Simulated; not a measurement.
Program: an electronic-structure code. Geometries: PBE0-D4/def2-TZVP. ΔE: electronic, gas phase. CCSD(T)/CBS is the MP2 limit (def2-TZVPP, def2-QZVPP) plus CCSD(T) − MP2 in def2-TZVPP, frozen cores. This one scheme is used for every species. Double bonds are as drawn, so ΔE can hold a change between cis and trans. Functionals use def2-TZVPP. One conformer a species, not always the lowest.

Consider the substitution at a C–N bond: `N/C=C\N` + H–F → `N/C=C\F` + NH₃.

| level | ΔE (kJ/mol) |
| --- | --- |
| B2PLYP | 18.0 |
| revPBE | 12.6 |
| BLYP | 6.7 |
| HF/def2-SVP | 7.6 |

(1) What does CCSD(T)/CBS give? (Estimate.)

Largest T1 diagnostic among the species: 0.012.

## Answers

(1) Computed: +27.4 kJ/mol. The listed levels differ from it by -9.4, -14.8, -20.7, -19.8 kJ/mol.

From r2SCAN to r2SCAN0 (25 % exact exchange), in def2-TZVPP and without D4, ΔE moves by +4.2 kJ/mol. At CCSD(T), def2-SVP lies −7.9 kJ/mol from the extrapolated value and def2-TZVPP −3.2 kJ/mol. Leaving LDA and LC-ωPBE aside and taking each functional with its dispersion term where it has one, the values, not all of them listed here, spread over 16.9 kJ/mol, from B97M-V to PBE-QIDH. LDA lies +9.2 kJ/mol from PBE without D4.

CCSD(T)/CBS has its own doubt, a few kJ/mol and more with outer-core shells, so smaller differences from it don't rank the levels.

Wall-clock times of runs on species here (2 to 10 atoms): CCSD(T)/def2-SVP single point (4 runs), 0.15 to 2.8 s each; PBE0-D4/def2-TZVP vibrational analysis (4 runs), 1.2 to 90 s each. They ran on 2 threads of various AMD EPYC, Arm Neoverse and Intel Xeon processors (where recorded). Some hosts were shared, so the times are rough. The program was a development build.
